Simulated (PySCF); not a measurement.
Compound: C3H7P.
Geometry (PBE0-D3(BJ)/def2-SVP, Å), atoms numbered from 1 in this order:
```
atom  x, y, z in Å
C1     1.9840   -0.1771   -0.6430
C2     1.0041   -0.3369    0.2513
P3    -0.2680    0.8851    0.7033
C4    -1.8040   -0.0169    0.1778
H5     2.0541    0.7202   -1.2668
H6     2.7601   -0.9366   -0.7815
H7     0.9861   -1.2531    0.8576
H8    -0.1219    1.7224   -0.4454
H9    -1.7366   -0.4292   -0.8390
H10   -2.6592    0.6727    0.2370
H11   -1.9922   -0.8381    0.8857
```

Jobs on this species (11 atoms, 40 electrons) with PySCF (density fitting). Hardware of each: one thread, Intel Xeon Platinum 8375C at 2.90 GHz (x86_64), shared host. Times come from a shared host and carry two figures at best. Peak memory is the resident size of the whole Python process, interpreter and libraries included.

Task: Rank these jobs by wall time, shortest first.
A. PBE0/pcSseg-0; shieldings, charges and field gradients; 54 basis functions
B. PBE0/IGLO-III; shieldings, charges and field gradients; 219 basis functions
C. PBE0/cc-pVDZ; shieldings, charges and field gradients; 95 basis functions

Result: A (3.1 s), C (5.8 s), B (17 s).

All jobs:

| level and settings | work | basis functions | SCF cycles | wall time | peak memory |
| --- | --- | --- | --- | --- | --- |
| PBE0/pcSseg-0 | shieldings, charges and field gradients | 54 | 12 | 3.1 s | 0.45 GiB |
| PBE0/cc-pVDZ | shieldings, charges and field gradients | 95 | 13 | 5.8 s | 0.50 GiB |
| PBE0/aug-cc-pVDZ | shieldings, charges and field gradients | 159 | 13 | 11 s | 0.75 GiB |
| PBE0-D3(BJ)/def2-SVP, grid level 1 | geometry optimisation from a GFN2-xTB start shaken at random | 95 | 36 | 15 s | 0.39 GiB |
| PBE0/IGLO-III | shieldings, charges and field gradients | 219 | 14 | 17 s | 1.1 GiB |
| PBE0/cc-pVTZ | shieldings, charges and field gradients | 222 | 14 | 17 s | 1.1 GiB |

Task: What do all jobs in the table cost together?

Result: About 69 s; the longest takes about 25 % of that, and about 5.5 times as long as the shortest.
